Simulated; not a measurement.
The input, for the program:

```yaml
crystal:
  periodic: [false, false, false]
  atoms:
    - {symbol: Si, position_ang: [-0.131469, -0.484771, 0.000000]}
    - {symbol: O, position_ang: [0.080687, 0.468628, -1.360578]}
    - {symbol: O, position_ang: [0.080687, 0.468628, 1.360578]}
    - {symbol: H, position_ang: [1.101729, -1.369640, 0.000000]}
basis:
  gaussian: {orbitals: cc-pVDZ}
magnetization: {spin_polarized: false, initial_magnetization: 5}
hamiltonian: {xc: hf}
output: {orbitals: {seedname: orbitals}}
```

```sh
$ dft run in.yaml --threads 1 --pin off --events-out ev --progress --plain --max-ram 2393MiB
```

The program prints:

```
483 factors; integrals over basis functions are off by at most 1.1e-3 eV
mean field evaluation 1: about -11936.7487 eV, gradient 1.4e1 eV
mean field evaluation 2: about -11936.8326 eV, gradient 1.4e1 eV
mean field evaluation 4: about -11940.4809 eV, gradient 4.1e0 eV
mean field evaluation 8: about -11940.8253 eV, gradient 8.4e-1 eV
mean field evaluation 16: about -11940.8394 eV, gradient 7.3e-2 eV
mean field evaluation 32: about -11941.9277 eV, gradient 3.8e-1 eV
mean field evaluation 64: about -11940.8412 eV, gradient 5.6e-6 eV
mean field evaluation 96: about -11942.0144 eV, gradient 2.7e-1 eV
mean field evaluation 128: about -11941.9851 eV, gradient 2.7e-1 eV
mean field evaluation 160: about -11941.8795 eV, gradient 2.6e-1 eV
mean field evaluation 192: about -11941.8781 eV, gradient 1.1e0 eV
mean field evaluation 224: about -11942.0378 eV, gradient 6.1e-1 eV
mean field evaluation 256: about -11940.5304 eV, gradient 1.3e0 eV
mean field evaluation 288: about -11940.8741 eV, gradient 1.2e-1 eV
mean field evaluation 320: about -11940.9559 eV, gradient 5.5e-1 eV
mean field evaluation 352: about -11941.8899 eV, gradient 2.0e-1 eV
mean field evaluation 384: about -11941.6715 eV, gradient 9.2e-1 eV
mean field evaluation 416: about -11935.9146 eV, gradient 1.7e1 eV
mean field evaluation 448: about -11941.3193 eV, gradient 2.2e-1 eV
mean field evaluation 480: about -11941.0068 eV, gradient 1.4e0 eV
mean field evaluation 512: about -11940.6956 eV, gradient 1.5e-1 eV
mean field evaluation 544: about -11940.5086 eV, gradient 2.1e-1 eV
mean field evaluation 576: about -11940.7186 eV, gradient 3.7e-1 eV
mean field evaluation 608: about -11940.8372 eV, gradient 1.1e-1 eV
mean field evaluation 640: about -11931.2997 eV, gradient 4.2e1 eV
mean field evaluation 672: about -11941.9663 eV, gradient 1.1e0 eV
mean field -11942.05470972 eV, -438.8624159669 hartree, gradient 5.2e-6 eV, S^2 8.750000; 7 other end points of the search recorded, 0 dependent functions left out
reference -11942.05470972 eV, -438.8624159669 hartree; 18, 13 occupied and 33, 38 virtual orbitals, 483 factors
Total energy: -11942.05470972 eV, -438.8624159669 hartree
```

Ran on 1 thread of Arm Neoverse V1, shared host: 3.9 s wall, 0.09 GiB peak host memory.
